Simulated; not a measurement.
**Structure relaxation of NaB₂**

The calculation used DFT PBE, scalar-relativistic, plane waves, PAW. Cutoff 420 eV, Γ-centred k mesh, Gaussian smearing, no spin polarisation in the final step.

This is the end of a relaxation of cell and atoms.

```
Na B
1.0
    -2.76511    2.76511    1.55209
     2.76511   -2.76511    1.55209
     2.76511    2.76511   -1.55209
Na B
1 2
Cartesian
  0.0000 0.0000 0.0000
  0.0000 2.7651 0.7760
  2.7651 0.0000 0.7760
```

The zero of energy is the elements' standard structures at the same level; no fitted shifts are applied.

Problem. What space group does it have?

Solution. I4/mmm (No. 139). Conventional cell: a = 5.530 Å, c = 3.104 Å. Na is coordinated by 8 B at 2.87 Å and 2 Na at 3.10 Å; B is coordinated by 2 B at 1.55 Å.

Problem. What is its formation energy per atom?

Solution. 0.36 eV/atom.

Problem. Is it a metal?

Solution. Yes, bands cross the Fermi level on the 18×18×18 mesh.

The final run used a 18×18×18 mesh on its 3-atom cell and 0.10 eV smearing. For metals, differences of a few meV/atom aren't resolved. The cell came from a trial start, so NaB₂ may not exist in this structure.

Cost: 7 runs of about 16 core-minutes in all, on Intel Xeon Platinum 8259CL (Skylake/Cascade Lake) (shared hosts).